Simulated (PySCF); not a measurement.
System: C$_{2}$H$_{4}$N, charge 0, multiplicity 2. It need not be the lowest isomer of its formula. 
Coordinates optimised at B3LYP-D3(BJ)/def2-TZVP (unnamed code):
```
C
H 1 1.0860
H 1 1.0860 2 114.31
N 1 1.4549 2 115.67 3 -138.13
C 4 1.4549 1 60.86 2 -111.23
H 5 1.0860 4 115.67 1 -111.23
H 5 1.0860 6 114.31 4 138.13
```
Charge 0, spin multiplicity 2.

Dispersion corrections to the total energy (kcal/mol) from the dftd3 and dftd4 libraries through PySCF: D3(BJ) without and D4 with the three-body term, each with the damping fitted for the functional named.

| functional | D3(BJ) | D4 |
|---|---|---|
| PBE0 | -1.70 | ? |
| B2PLYP | -1.52 | ? |
| TPSSh | -2.27 | -2.25 |
| B2GP-PLYP | -1.06 | ? |
| CAM-B3LYP | -1.40 | -1.46 |
| HF | -20.68 | -8.10 |
| TPSS | -2.54 | -2.50 |

Complete the blanks.


- PBE0, D4: -1.49
- B2PLYP, D4: -1.26
- B2GP-PLYP, D4: -0.73
